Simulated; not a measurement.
Input for the program: R-PBE/def2-TZVPPD on C2H4 (SMILES C=C). Files ending in .json are basis or fitting sets from the Basis Set Exchange.

Input:
```yaml
crystal:
  periodic: [false, false, false]
  atoms:
    - {symbol: C, position_ang: [-0.17321058, -0.67326616, 0.00477811]}
    - {symbol: C, position_ang: [-0.05183494, 0.63968581, 0.14238068]}
    - {symbol: H, position_ang: [-1.13728974, -1.16475925, 0.05475433]}
    - {symbol: H, position_ang: [0.68644867, -1.31057225, -0.16351888]}
    - {symbol: H, position_ang: [0.91217264, 1.13126436, 0.09237300]}
    - {symbol: H, position_ang: [-0.91156271, 1.27696807, 0.31066209]}
basis:
  gaussian:
    orbitals: def2-TZVPPD.json
hamiltonian:
  xc: {name: PBE}
scf: {lower_state_search: off}
```

The head of its log:

```
WARN dft: RAYON_NUM_THREADS=1 ignored (pool sized by the plan → 1); use --threads N
Functional definition: PBE
these checks for a lower state are left out or cut short: stability, starts, cluster_reference, orbital_swaps, neighbouring_geometries, increment
integrals: 0.03 GiB planned
584 factors; their error is unknown
mean field: 0.36 GiB planned
mean field evaluation 1: about -2128.2059 eV, gradient 5.7e1 eV
mean field evaluation 2: about -2117.4766 eV, gradient 8.2e1 eV
```

Problem. What total energy does the run end on?

Solution. -78.5018 hartree.
